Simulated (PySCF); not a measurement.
**triplet BHF2 at 6 levels**

Aim: a comparison of 6 runs (UB3LYP/6-31G*, U-wB97X/def2-TZVPP, UB3LYP/def2-TZVPP, UCAM-B3LYP/def2-TZVPP, UM06-2X/def2-TZVPP, USCS-MP2/def2-TZVPP) of triplet BHF2. The job is set up through a Python script.

The calculation is run with PySCF 2.14.0.

2 further runs of the same task are left out: 2 set aside as unsound or not needed. Runs told in other sessions of the task aren't counted.

## (1) The system as given

BHF2: 4 atoms, total charge 0, spin state triplet. As SMILES of the parent species, `FBF`. The coordinates come from a PBE0-D4/def2-TZVP relaxation. That shape belongs to the parent species and isn't relaxed for this state.

Bond lengths: F1–B2 1.313 Å, B2–F3 1.313 Å, B2–H4 1.191 Å. Angles: F1–B2–F3 118.1°, F1–B2–H4 121.0°, F3–B2–H4 121.0°.

## (2) The energy at UB3LYP/6-31G(d) (spherical functions) (run 1)

File input.xyz:

```xyz
4
BF2H
F      1.154300     0.456900    -0.361900
B     -0.001900    -0.031000     0.025200
F     -1.095400     0.528700    -0.438900
H     -0.057000    -0.954600     0.775600
```

File job.py:

```python
from pyscf import gto, dft

system = gto.M(
    atom='input.xyz',
    charge=0,
    verbose=3,
    spin=2,
    basis='6-31g*',
    max_memory=1860,
)

myscf = dft.UKS(system)
myscf.xc = 'b3lyp'
myscf.grids.level = 5
myscf.conv_tol = 1e-10
myscf.kernel()
if not myscf.converged:
    myscf = myscf.newton().run(myscf.mo_coeff, myscf.mo_occ)

e_final = myscf.e_tot
print('E = %.10f Eh' % e_final)
```

On the command line:

```
$ OMP_NUM_THREADS=1 python job.py
```

What it wrote:

```text
<dir> SyntaxWarning: invalid escape sequence '\W'
  S = {(paw_set(r)[0], bool(re.search(r"spin_orbit\W+true|paw_fr", str((r.get("files") or {}).get("input") or "")) or re.search("(?i)spin.orbit\W+(value\W+)?(true|yes)|value\W+spin-orbit", json.dumps(r.get("inputs"), default=str)))) for r in records}

WARN: HOMO -0.0429725256865603 >= LUMO -0.419136591718071

WARN: HOMO -0.0737655322935091 >= LUMO -0.275364323927107

WARN: HOMO -0.0818757370754586 >= LUMO -0.3134645451613

WARN: HOMO -0.089428844451203 >= LUMO -0.310685802586082

WARN: HOMO -0.0864474948431067 >= LUMO -0.307502680281725

WARN: HOMO -0.0865961962245265 >= LUMO -0.307487051222078

WARN: HOMO -0.0867040783248232 >= LUMO -0.307548607927727

WARN: HOMO -0.0866896345339763 >= LUMO -0.307566275934111

WARN: HOMO -0.0866872961211329 >= LUMO -0.307564097337082

WARN: HOMO -0.0866856689351527 >= LUMO -0.30756704126674

WARN: HOMO -0.086686018136314 >= LUMO -0.307567279411455

WARN: HOMO -0.086685913020895 >= LUMO -0.307567215136066

converged SCF energy = -224.943892256488  <S^2> = 2.003575  2S+1 = 3.0023824
E = -224.9438922565 Eh
```

Wall time 8.4 s (1 thread of Arm Neoverse V1, shared host); peak memory 0.27 GiB.

## (3) The energy at U-wB97X/def2-TZVPP (run 2)

File calc.py:

```python
from pyscf import gto, dft

system = gto.M(
    atom='''
F      2.181311     0.863416    -0.683892
B     -0.003590    -0.058582     0.047621
F     -2.070006     0.999098    -0.829401
H     -0.107714    -1.803933     1.465672
''',
    spin=2,
    unit='bohr',
    basis='def2-tzvpp',
    max_memory=1860,
    verbose=3,
    charge=0,
)

mf = dft.UKS(system, xc='wb97x')
mf.conv_tol = 1e-10
mf.grids.level = 5
mf.kernel()
if not mf.converged:
    mf = mf.newton().run(mf.mo_coeff, mf.mo_occ)

energy = mf.e_tot
print('E = %.10f Eh' % energy)
```

On the command line:

```
$ OMP_NUM_THREADS=1 python calc.py
```

What it wrote:

```text
<dir> SyntaxWarning: invalid escape sequence '\W'
  S = {(paw_set(r)[0], bool(re.search(r"spin_orbit\W+true|paw_fr", str((r.get("files") or {}).get("input") or "")) or re.search("(?i)spin.orbit\W+(value\W+)?(true|yes)|value\W+spin-orbit", json.dumps(r.get("inputs"), default=str)))) for r in records}

WARN: HOMO 0.0164757583156145 >= LUMO -0.455383283924807

WARN: HOMO -0.226833432319882 >= LUMO -0.270539046509793

WARN: HOMO -0.216128135789251 >= LUMO -0.263422092405577

WARN: HOMO -0.205187345322987 >= LUMO -0.235339897341287

WARN: HOMO -0.209048119320148 >= LUMO -0.233237166268388

WARN: HOMO -0.209496958042216 >= LUMO -0.232534272222605

WARN: HOMO -0.209848854277045 >= LUMO -0.231978522337634

WARN: HOMO -0.20994555664252 >= LUMO -0.231972246893733

WARN: HOMO -0.209972285656804 >= LUMO -0.231987382266535

WARN: HOMO -0.209997905432122 >= LUMO -0.23199744711059

WARN: HOMO -0.210010316433539 >= LUMO -0.231993906619298

WARN: HOMO -0.210013937142314 >= LUMO -0.231990778298258

WARN: HOMO -0.210013182650748 >= LUMO -0.231989673596253

WARN: HOMO -0.21001358256941 >= LUMO -0.231989466775072

converged SCF energy = -225.000278391064  <S^2> = 2.0050779  2S+1 = 3.0033833
E = -225.0002783911 Eh
```

It took 37 s on 1 thread of Arm Neoverse V1, shared host; peak memory 0.55 GiB.

Runs 3 to 5 aren't shown in full; the table further down has their settings and results.

## (4) A single-point energy at USCS-MP2/def2-TZVPP (run 6)

File input.py:

```python
from pyscf import gto, scf, mp

mol = gto.Mole()
mol.atom = 'F 1.154300 0.456900 -0.361900; B -0.001900 -0.031000 0.025200; F -1.095400 0.528700 -0.438900; H -0.057000 -0.954600 0.775600'
mol.verbose = 4
mol.basis = 'def2-tzvpp'
mol.spin = 2
mol.max_memory = 1860
mol.build()

mf = scf.UHF(mol)
mf.conv_tol = 1e-10
mf.kernel()
if not mf.converged:
    mf = mf.newton().run(mf.mo_coeff, mf.mo_occ)

pt = mp.MP2(mf, frozen=3).run()
e_tot = mf.e_tot + 1.2 * pt.e_corr_os + pt.e_corr_ss / 3
print('E = %.10f Eh' % e_tot)
```

On the command line:

```
$ OMP_NUM_THREADS=1 python input.py
```

What it wrote:

```text
<dir> SyntaxWarning: invalid escape sequence '\W'
  S = {(paw_set(r)[0], bool(re.search(r"spin_orbit\W+true|paw_fr", str((r.get("files") or {}).get("input") or "")) or re.search("(?i)spin.orbit\W+(value\W+)?(true|yes)|value\W+spin-orbit", json.dumps(r.get("inputs"), default=str)))) for r in records}

PySCF version 2.14.0

[... 39 lines left out ...]
WARN: HOMO 0.0653829778316499 >= LUMO -0.470740023139445
[... 5 lines left out ...]
WARN: HOMO -0.256864208867754 >= LUMO -0.265883900571414
[... 54 lines left out ...]
converged SCF energy = -224.06936185898  <S^2> = 2.0054567  2S+1 = 3.0036356
[... 1 line left out ...]
******** <class 'pyscf.mp.ump2.UMP2'> ********
nocc = (np.int64(10), np.int64(8)), nmo = (104, 104)
frozen orbitals 3
E(UMP2) = -224.652299574551  E_corr = -0.582937715570911
E(SCS-UMP2) = -224.631326556057  E_corr = -0.561964697077498
E_corr(same-spin) = -0.158723724931841
E_corr(oppo-spin) = -0.42421399063907
E = -224.6313265561 Eh
```

It took 5.7 s on 1 thread of Arm Neoverse V1, shared host; peak memory 0.29 GiB.

## (5) Overview of the runs

| run | level | integration grid | frozen core orbitals | energy (Eh) | dipole moment (D) of the reference | HOMO energy (eV) | ⟨S²⟩ | wall time |
| --- | --- | --- | --- | --- | --- | --- | --- | --- |
| 1 | UB3LYP/6-31G* (spherical functions) | 5 | – | -224.943892 | 1.67 | -2.36 | 2.004 | 8.4 s |
| 2 | U-wB97X/def2-TZVPP | 5 | – | -225.000278 | 1.85 | -5.71 | 2.005 | 37 s |
| 3 | UB3LYP/def2-TZVPP | 5 | – | -225.071272 | 1.61 | -3.26 | 2.004 | 25 s |
| 4 | UCAM-B3LYP/def2-TZVPP | 5 | – | -225.001599 | 1.85 | -4.82 | 2.005 | 38 s |
| 5 | UM06-2X/def2-TZVPP | 5 | – | -224.976778 | 2.11 | -4.55 | 2.006 | 68 s |
| 6 | USCS-MP2/def2-TZVPP | – | 3 | -224.631327 | 3.10 | -6.86 | 2.005 | 5.7 s |

## (6) Outcome

```
                                                         quantity          value
                                              run 6: total energy  -224.63133 Eh
                      run 6: dipole moment (Hartree–Fock density)         3.10 D
run 6: HOMO energy (Hartree–Fock orbitals) (highest over α and β)       -6.86 eV
 run 6: LUMO energy (Hartree–Fock orbitals) (lowest over α and β)       -3.72 eV
               run 6: correlation energy (3 core orbitals frozen)     -562.0 mEh
                         run 6: ⟨S²⟩ of the reference determinant          2.005
```

Over runs 1, 2, 3, 4, 5 the dipole moment (its size) runs from 1.61 D (UB3LYP/def2-TZVPP) to 2.11 D (UM06-2X/def2-TZVPP). Totals of different functionals can't be ranked against each other. All runs together took 3 min, the longest 68 s.
